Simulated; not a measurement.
# Relaxing CaI

Computed with an electronic-structure code, DFT PBE, scalar-relativistic, plane waves, PAW. Cutoff 420 eV, Γ-centred k mesh, Gaussian smearing, no spin polarisation in the final step.

CaI was placed on the zinc blende structure type (F-43m, No. 216), with Ca in place of Zn, I in place of S, at a guessed volume.

```xyz
2
Lattice="0.0000 3.3034 3.3034 3.3034 0.0000 3.3034 3.3034 3.3034 0.0000" Properties=species:S:1:pos:R:3 pbc="T T T"
Ca    0.0000    0.0000    0.0000
I     4.9552    4.9552    4.9552
```

Cell and atoms relax at zero pressure; the relaxation can't lower the symmetry of the start. After a coarse first stage the cell is made exact in the group found at 0.06 Å.

The zero of energy is the elements' standard structures at the same level; no fitted shifts are applied.

Question: Which crystal results?

Answer: It keeps F-43m (No. 216). The result has the zinc blende structure. Conventional cell: a = 7.178 Å. Around Ca lie 4 I at 3.11 Å; I is coordinated by 4 Ca at 3.11 Å.

Space group F-43m (No. 216). a = 7.178 Å, b = 7.178 Å, c = 7.178 Å, α = 90.00°, β = 90.00°, γ = 90.00°
```csv
atom,site,symmetry,x,y,z
Ca,4a,-43m,0.0000,0.0000,0.0000
I,4c,-43m,0.2500,0.2500,0.2500
```

Question: What are its volume, energy, density and gap?

Answer: The volume per atom is 46.24 Å³, the density is 3.00 g/cm³ and the energy over the elements is -0.78 eV/atom. The gap on the 14×14×14 mesh is 0 eV (a metal).

The final run used a 14×14×14 mesh on its 2-atom cell and 0.10 eV smearing. The k mesh leaves about 4 meV/atom of noise in metals. Spin–orbit coupling is left out. A structure relaxed within its symmetry needn't be a true minimum. The steps took roughly 100 core-seconds in all.

Cost: 3 runs of about 1.6 core-minutes in all, on Arm Neoverse V1 (shared hosts).